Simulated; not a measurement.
Calculated with an electronic-structure code (gas phase, PBE0-D4/def2-TZVP geometries, no zero-point term in ΔE). CBS: MP2 limit from def2 TZ/QZ plus the TZ coupled-cluster correction, frozen cores. Functionals use def2-TZVPP. B3LYP here is the variant with VWN-RPA as its local correlation; programs differ in this. HSE06 is defined as in plane-wave codes. Each species was taken in one conformer, which may not be the lowest.

Reaction (substitution at a C–C bond): `C#CCCC` + `[SiH3]S` → `CS[SiH3]` + `C#CCC`

`C#CCCC`:

Cartesian coordinates in Å:
```
C 0.248 -1.428 -2.648
C 0.456 -0.799 -1.647
C 0.675 -0.043 -0.427
C -0.579 0.078 0.440
C -0.321 0.873 1.706
H 0.071 -1.985 -3.538
H 1.039 0.958 -0.686
H 1.476 -0.518 0.151
H -0.935 -0.926 0.687
H -1.371 0.549 -0.149
H -1.224 0.951 2.315
H 0.453 0.401 2.319
H 0.013 1.888 1.476
```

`[SiH3]S`:

Z-matrix (Å, degrees):
```
Si
S 1 2.137
H 1 1.485 2 111.6
H 1 1.485 2 111.6 3 -122.0
H 1 1.482 2 104.8 3 119.0
H 2 1.344 1 94.7 3 60.9
```

`CS[SiH3]`:

Cartesian coordinates in Å:
```
C -1.208 -0.726 0.581
S 0.534 -0.560 1.070
Si 1.213 0.683 -0.514
H -1.706 0.244 0.567
H -1.686 -1.357 1.329
H -1.298 -1.205 -0.394
H 2.654 0.927 -0.266
H 0.471 1.973 -0.539
H 1.025 0.021 -1.833
```

`C#CCC`:

Cartesian coordinates in Å:
```
C 0.037 -0.817 -2.138
C 0.002 -0.688 -0.944
C -0.039 -0.505 0.497
C 0.012 0.964 0.909
H 0.067 -0.938 -3.194
H -0.950 -0.971 0.886
H 0.799 -1.048 0.946
H -0.022 1.055 1.996
H 0.929 1.435 0.552
H -0.834 1.513 0.491
```

```json
{"level": "LDA (SPW92)", "ΔE (kJ/mol)": "15.6", "difference from CCSD(T)/CBS": "1.9"}
{"level": "PBE-D4", "ΔE (kJ/mol)": "8.7", "difference from CCSD(T)/CBS": "-5.0"}
{"level": "revPBE-D4", "ΔE (kJ/mol)": "7.2", "difference from CCSD(T)/CBS": "-6.5"}
{"level": "BLYP-D4", "ΔE (kJ/mol)": "7.3", "difference from CCSD(T)/CBS": "-6.4"}
{"level": "r2SCAN-D4", "ΔE (kJ/mol)": "11.3", "difference from CCSD(T)/CBS": "-2.4"}
{"level": "B97M-V", "ΔE (kJ/mol)": "13.0", "difference from CCSD(T)/CBS": "-0.7"}
{"level": "B3LYP-D4", "ΔE (kJ/mol)": "9.9", "difference from CCSD(T)/CBS": "-3.8"}
{"level": "r2SCANh-D4", "ΔE (kJ/mol)": "11.9", "difference from CCSD(T)/CBS": "-1.8"}
{"level": "r2SCAN0-D4", "ΔE (kJ/mol)": "12.8", "difference from CCSD(T)/CBS": "-0.9"}
{"level": "HSE06-D4", "ΔE (kJ/mol)": "11.2", "difference from CCSD(T)/CBS": "-2.5"}
{"level": "BHLYP-D4", "ΔE (kJ/mol)": "12.4", "difference from CCSD(T)/CBS": "-1.3"}
{"level": "CAM-B3LYP-D4", "ΔE (kJ/mol)": "13.8", "difference from CCSD(T)/CBS": "0.1"}
{"level": "ωB97X-V", "ΔE (kJ/mol)": "13.1", "difference from CCSD(T)/CBS": "-0.6"}
{"level": "ωB97M-V", "ΔE (kJ/mol)": "13.1", "difference from CCSD(T)/CBS": "-0.6"}
{"level": "B2PLYP", "ΔE (kJ/mol)": "12.4", "difference from CCSD(T)/CBS": "-1.3"}
{"level": "PBE-QIDH", "ΔE (kJ/mol)": "14.0", "difference from CCSD(T)/CBS": "0.3"}
{"level": "PBE", "ΔE (kJ/mol)": "9.5", "difference from CCSD(T)/CBS": "-4.2"}
{"level": "revPBE", "ΔE (kJ/mol)": "7.8", "difference from CCSD(T)/CBS": "-5.9"}
{"level": "r2SCAN", "ΔE (kJ/mol)": "11.3", "difference from CCSD(T)/CBS": "-2.4"}
{"level": "B3LYP", "ΔE (kJ/mol)": "11.4", "difference from CCSD(T)/CBS": "-2.3"}
{"level": "r2SCANh", "ΔE (kJ/mol)": "11.9", "difference from CCSD(T)/CBS": "-1.8"}
{"level": "r2SCAN0", "ΔE (kJ/mol)": "12.9", "difference from CCSD(T)/CBS": "-0.8"}
{"level": "HSE06", "ΔE (kJ/mol)": "11.8", "difference from CCSD(T)/CBS": "-1.9"}
{"level": "BHLYP", "ΔE (kJ/mol)": "14.2", "difference from CCSD(T)/CBS": "0.5"}
{"level": "CAM-B3LYP", "ΔE (kJ/mol)": "14.5", "difference from CCSD(T)/CBS": "0.8"}
{"level": "LC-ωPBE", "ΔE (kJ/mol)": "14.0", "difference from CCSD(T)/CBS": "0.3"}
{"level": "RPA@PBE/def2-TZVPP", "ΔE (kJ/mol)": "17.0", "difference from CCSD(T)/CBS": "3.3"}
{"level": "HF/def2-SVP", "ΔE (kJ/mol)": "23.5", "difference from CCSD(T)/CBS": "9.8"}
{"level": "MP2/def2-SVP", "ΔE (kJ/mol)": "23.7", "difference from CCSD(T)/CBS": "10.0"}
{"level": "CCSD/def2-SVP", "ΔE (kJ/mol)": "25.4", "difference from CCSD(T)/CBS": "11.7"}
{"level": "CCSD(T)/def2-SVP", "ΔE (kJ/mol)": "24.7", "difference from CCSD(T)/CBS": "11.0"}
{"level": "HF/def2-TZVPP", "ΔE (kJ/mol)": "15.9", "difference from CCSD(T)/CBS": "2.2"}
{"level": "MP2/def2-TZVPP", "ΔE (kJ/mol)": "14.5", "difference from CCSD(T)/CBS": "0.8"}
{"level": "SCS-MP2/def2-TZVPP", "ΔE (kJ/mol)": "14.5", "difference from CCSD(T)/CBS": "0.8"}
{"level": "CCSD/def2-TZVPP", "ΔE (kJ/mol)": "17.5", "difference from CCSD(T)/CBS": "3.8"}
{"level": "HF/def2-QZVPP", "ΔE (kJ/mol)": "15.8", "difference from CCSD(T)/CBS": "2.1"}
{"level": "MP2/def2-QZVPP", "ΔE (kJ/mol)": "13.0", "difference from CCSD(T)/CBS": "-0.7"}
{"level": "SCS-MP2/def2-QZVPP", "ΔE (kJ/mol)": "13.1", "difference from CCSD(T)/CBS": "-0.6"}
{"level": "HF/CBS(def2)", "ΔE (kJ/mol)": "15.8", "difference from CCSD(T)/CBS": "2.1"}
{"level": "MP2/CBS(def2)", "ΔE (kJ/mol)": "12.0", "difference from CCSD(T)/CBS": "-1.7"}
{"level": "CCSD(T)/CBS", "ΔE (kJ/mol)": "13.7", "difference from CCSD(T)/CBS": "0"}
```

Largest T1 diagnostic among the species: 0.011.

From BLYP to BHLYP (50 % exact exchange), in def2-TZVPP and without D4, ΔE moves by +5.2 kJ/mol. At CCSD(T), def2-SVP lies +11.0 kJ/mol from the extrapolated value and def2-TZVPP +2.5 kJ/mol. Leaving LDA and LC-ωPBE aside and taking each functional with its dispersion term where it has one, the values spread over 6.8 kJ/mol, from revPBE-D4 to PBE-QIDH. LDA lies +6.1 kJ/mol from PBE without D4.

CCSD(T)/CBS has its own doubt, a few kJ/mol and more with outer-core shells, so smaller differences from it don't rank the levels.

Wall times of runs on species here (6 to 13 atoms): CCSD(T)/def2-SVP single point (4 runs), 0.45 to 6 s each; PBE-D4/def2-TZVPP single point (4 runs), 1.1 to 2.6 s each; PBE0-D4/def2-TZVPP single point (4 runs), 1.2 to 2.7 s each; r2SCANh-D4/def2-TZVPP single point (4 runs), 2.2 to 4.5 s each; wB97M-V/def2-TZVPP single point (4 runs), 4.9 to 11 s each; PBE0-D4/def2-TZVP vibrational analysis (4 runs), 28 s to 2.6 min each. They ran on 2 to 4 threads of Arm Neoverse V1 or Arm Neoverse V2 (where recorded). Some hosts were shared, and the program was a development build.
